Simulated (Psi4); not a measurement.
CH2Cl2, charge -1, doublet, at the geometry of the source list (a state made from the parent by changing its charge; the spin is typed, not shown lowest) (a gas-phase anion, which may not be bound at this level); CCSD(T)/6-31G** (Psi4).

Psi4 was given this input:
```
memory 2 GB

molecule mol {
-1 2
Cl   -1.449200    0.862500   -0.041200
C    -0.002200   -0.155500    0.009000
Cl    1.473300    0.819800   -0.055700
H    -0.005700   -0.711500    0.945800
H    -0.016200   -0.815300   -0.857800
}

set {
  basis 6-31g**
  reference uhf
}

energy('ccsd(t)')
print_variables()
```

**Question.** Predict the main parts of the log of this Psi4 run.

**Answer.** 
```
   => Loading Basis Set <=

    Name: 6-31G**
    Role: ORBITAL
    Keyword: BASIS

         ---------------------------------------------------------
                                   SCF
               by Justin Turney, Rob Parrish, Andy Simmonett
                          and Daniel G. A. Smith
                              UHF Reference
         ---------------------------------------------------------

  ==> Geometry <==

    Molecular point group: c1
    Full point group: C1

    Geometry (in Angstrom), charge = -1, multiplicity = 2:

       Center              X                  Y                   Z               Mass
    ------------   -----------------  -----------------  -----------------  -----------------
         CL          -1.458660943846     0.202331584755    -0.003181350170    34.968852682000
         C           -0.011660943846    -0.815668415245     0.047018649830    12.000000000000
         CL           1.463839056154     0.159631584755    -0.017681350170    34.968852682000
         H           -0.015160943846    -1.371668415245     0.983818649830     1.007825032230
         H           -0.025660943846    -1.475468415245    -0.819781350170     1.007825032230

  Running in c1 symmetry.

  Rotational constants: A =      1.05001  B =      0.11163  C =      0.10293 [cm^-1]
  Rotational constants: A =  31478.59081  B =   3346.55177  C =   3085.71605 [MHz]
  Nuclear repulsion =  134.732516626313839

  Charge       = -1
  Multiplicity = 2
  Electrons    = 43
  Nalpha       = 22
  Nbeta        = 21

  ==> Algorithm <==

  SCF Algorithm Type is PK.
  DIIS enabled.
  MOM disabled.
  Fractional occupation disabled.
  Guess Type is SAD.
  Energy threshold   = 1.00e-08
  Density threshold  = 1.00e-08
  Integral threshold = 1.00e-12

  ==> Primary Basis <==

  Basis Set: 6-31G**
    Blend: 6-31G**
    Number of shells: 28
    Number of basis functions: 63
    Number of Cartesian functions: 63
    Spherical Harmonics?: false
    Max angular momentum: 2

  ==> Integral Setup <==

  Using in-core PK algorithm.
   Calculation information:
      Number of atoms:                   5
      Number of AO shells:              28
      Number of primitives:             79
      Number of atomic orbitals:        63
      Number of basis functions:        63

      Integral cutoff                 1.00e-12
      Number of threads:                 1

  Performing in-core PK
  Using 4066272 doubles for integral storage.
  We computed 77556 shell quartets total.
  Whereas there are 82621 unique shell quartets.

  ==> DiskJK: Disk-Based J/K Matrices <==

    J tasked:                  Yes
    K tasked:                  Yes
    wK tasked:                  No
    Schwarz Cutoff:          1E-12

  Minimum eigenvalue in the overlap matrix is 1.4684952471E-02.
  Reciprocal condition number of the overlap matrix is 2.4980579945E-03.
    Using symmetric orthogonalization.

  ==> Pre-Iterations <==

  SCF Guess: Superposition of Atomic Densities via on-the-fly atomic UHF (no occupation information).

   -------------------------
    Irrep   Nso     Nmo
   -------------------------
     A         63      63
   -------------------------
    Total      63      63
   -------------------------

  ==> Iterations <==

                        Total Energy        Delta E     RMS |[F,P]|

   @UHF iter SAD:  -957.69917979425543   -9.57699e+02   0.00000e+00
   @UHF iter   1:  -957.81839538877477   -1.19216e-01   4.18386e-03 ADIIS/DIIS
   @UHF iter   2:  -957.86270493237839   -4.43095e-02   1.60221e-03 ADIIS/DIIS
   @UHF iter   3:  -957.86795508300099   -5.25015e-03   3.92904e-04 ADIIS/DIIS
   @UHF iter   4:  -957.86856127217186   -6.06189e-04   1.58087e-04 ADIIS/DIIS
   @UHF iter   5:  -957.86865111940972   -8.98472e-05   5.26291e-05 DIIS
   @UHF iter   6:  -957.86866942245274   -1.83030e-05   2.22077e-05 DIIS
   @UHF iter   7:  -957.86867379014791   -4.36770e-06   8.09854e-06 DIIS
   @UHF iter   8:  -957.86867435093939   -5.60791e-07   2.19244e-06 DIIS
   @UHF iter   9:  -957.86867438959814   -3.86588e-08   6.00606e-07 DIIS
   @UHF iter  10:  -957.86867439235414   -2.75600e-09   2.38706e-07 DIIS
   @UHF iter  11:  -957.86867439281787   -4.63729e-10   1.12845e-07 DIIS
   @UHF iter  12:  -957.86867439294383   -1.25965e-10   3.70067e-08 DIIS
   @UHF iter  13:  -957.86867439295622   -1.23919e-11   1.35422e-08 DIIS
   @UHF iter  14:  -957.86867439296054   -4.32010e-12   8.12288e-09 DIIS
  Energy and wave function converged.

  ==> Post-Iterations <==

   @Spin Contamination Metric:   1.479712661E-02
   @S^2 Expected:                7.500000000E-01
   @S^2 Observed:                7.647971266E-01
   @S   Expected:                5.000000000E-01
   @S   Observed:                5.000000000E-01

    Orbital Energies [Eh]
    ---------------------

    Alpha Occupied:

[...]
      22A      0.079372

    Alpha Virtual:

[...]
    Beta Occupied:

[...]
    Beta Virtual:

[...]
    Final Occupation by Irrep:
              A
    DOCC [    21 ]
    SOCC [     1 ]
    NA   [    22 ]
    NB   [    21 ]

  @UHF Final Energy:  -957.86867439296054

   => Energetics <=

    Nuclear Repulsion Energy =            134.7325166263138385
    One-Electron Energy =               -1601.5541428766346144
    Two-Electron Energy =                 508.9529518573602900
    Total Energy =                       -957.8686743929605427

  UHF NO Occupations:
  HONO-2 :   20  A 1.9975210
  HONO-1 :   21  A 1.9963581
  HONO-0 :   22  A 1.0000000
  LUNO+0 :   23  A 0.0036419
  LUNO+1 :   24  A 0.0024790
  LUNO+2 :   25  A 0.0009520
  LUNO+3 :   26  A 0.0000799

Computation Completed

Properties will be evaluated at   0.000000,   0.000000,   0.000000 [a0]

Properties computed using the SCF density matrix

 Multipole Moments:

 ------------------------------------------------------------------------------------
     Multipole            Electronic (a.u.)      Nuclear  (a.u.)        Total (a.u.)
[...]
     5        -0.470459294712455    3.801e-03    0.012681    0.000000    0.000000    0.000000
     6        -0.470485583194282    1.789e-03    0.013249    0.000000    0.000000    0.000000
     7        -0.470498419401004    6.220e-04    0.013406    0.000000    0.000000    0.000000
     8        -0.470502960400203    1.947e-04    0.013411    0.000000    0.000000    0.000000
     9        -0.470501385271893    6.365e-05    0.013415    0.000000    0.000000    0.000000
    10        -0.470501980993823    2.272e-05    0.013415    0.000000    0.000000    0.000000
    11        -0.470502224326869    7.343e-06    0.013415    0.000000    0.000000    0.000000
    12        -0.470502390331841    2.877e-06    0.013415    0.000000    0.000000    0.000000
    13        -0.470502392843282    1.474e-06    0.013415    0.000000    0.000000    0.000000
    14        -0.470502398657588    1.018e-06    0.013415    0.000000    0.000000    0.000000
    15        -0.470502386286750    7.874e-07    0.013415    0.000000    0.000000    0.000000
    16        -0.470502394990221    5.858e-07    0.013415    0.000000    0.000000    0.000000
    17        -0.470502397566121    2.658e-07    0.013415    0.000000    0.000000    0.000000
    18        -0.470502399368222    1.032e-07    0.013415    0.000000    0.000000    0.000000
    19        -0.470502398445578    5.016e-08    0.013415    0.000000    0.000000    0.000000

    Iterations converged.

    Largest TIA Amplitudes:
             21   1        -0.0609507303
             16   0         0.0378484066
             16  13         0.0128833137
             21   3         0.0089596547
             20   2         0.0080964998
             12   0        -0.0074893986
             19   0        -0.0069004620
             16  24        -0.0068475640
             16  10        -0.0063727114
             21   8         0.0062921843

    Largest Tia Amplitudes:
             15   2         0.0137566428
             20   1         0.0124398532
             16  25        -0.0112818380
             15  24        -0.0110005037
             16   1         0.0103266233
             16  14         0.0088647354
             14  16         0.0073631120
             15  15         0.0073364687
             15   8         0.0066372143
             15  13         0.0062454855

    Largest TIJAB Amplitudes:
     21  16   6   0        -0.0199590917
     21  14  11   2        -0.0176396008
     21  17   5   0        -0.0152057046
     20  16  12   0         0.0150179776
     19  18  19  18        -0.0143707156
     21  16  23   0         0.0128344737
     20  19  20  19         0.0120666033
     21  19  10   6         0.0120248929
     18  17  20  19         0.0120132651
     18  17  21  18         0.0119794775

    Largest Tijab Amplitudes:
     19  16  12   1        -0.0149996300
     16  15   2   1         0.0145353671
     20  17  20  19        -0.0141601362
     20  19  21  20        -0.0115444637
     17  16  17   1         0.0114107491
     19  15  12   2        -0.0113422833
     18  17  21  20         0.0112815378
     18  17  22  19         0.0112358293
     19  18  20  19        -0.0104837844
     19  18  22  21         0.0104569552

    Largest TIjAb Amplitudes:
     16  16   0   1        -0.0434213372
     14  14   2   3        -0.0319551718
     21  18   0   1        -0.0244949706
     16  15   0   2        -0.0231862598
     21  14   2   2        -0.0215086296
     14  14  14  16        -0.0210986516
     18  17   7   7        -0.0203843895
     18  17   9  10        -0.0197740831
     15  15   1   2        -0.0191626705
     21  16   0   2         0.0191118396

    SCF energy       (wfn)                    = -957.868674392960543
    Reference energy (file100)                = -957.868674392961793

    Opposite-spin MP2 correlation energy      =   -0.323302176314821
    Same-spin MP2 correlation energy          =   -0.116210333392212
    Singles MP2 correlation energy            =   -0.000000000000000
    MP2 correlation energy                    =   -0.439512509707033
      * MP2 total energy                      = -958.308186902668808

    Opposite-spin CCSD correlation energy     =   -0.361139656832463
    Same-spin CCSD correlation energy         =   -0.109362741613115
    Singles CCSD correlation energy           =   -0.000000000000000
    CCSD correlation energy                   =   -0.470502398445578
      * CCSD total energy                     = -958.339176791407340

            **************************
            *                        *
            *        CCTRIPLES       *
            *                        *
            **************************

    Wave function   =    CCSD_T
    Reference wfn   =      UHF

    Nuclear Rep. energy (wfn)                =  134.732516626313839
    SCF energy          (wfn)                = -957.868674392960543
    Reference energy    (file100)            = -957.868674392961793
    CCSD energy         (file100)            =   -0.470502398445578
    Total CCSD energy   (file100)            = -958.339176791407340

    Number of ijk index combinations:
    Spin Case AAA:                                1540
    Spin Case BBB:                                1330
    Spin Case AAB:                                4851
    Spin Case ABB:                                4620
    AAA (T) energy                             =   -0.000434646594858
    BBB (T) energy                             =   -0.000297101553029
    AAB (T) energy                             =   -0.006542204149435
    ABB (T) energy                             =   -0.005710364939006
    (T) energy                                   =   -0.012984317236327
      * CCSD(T) total energy                     = -958.352161108643713

  Variable Map:
  ----------------------------------------------------------------------------
[...]
  Array Variable Map:
  ----------------------------------------------------------------------------
[...]
[...]
```
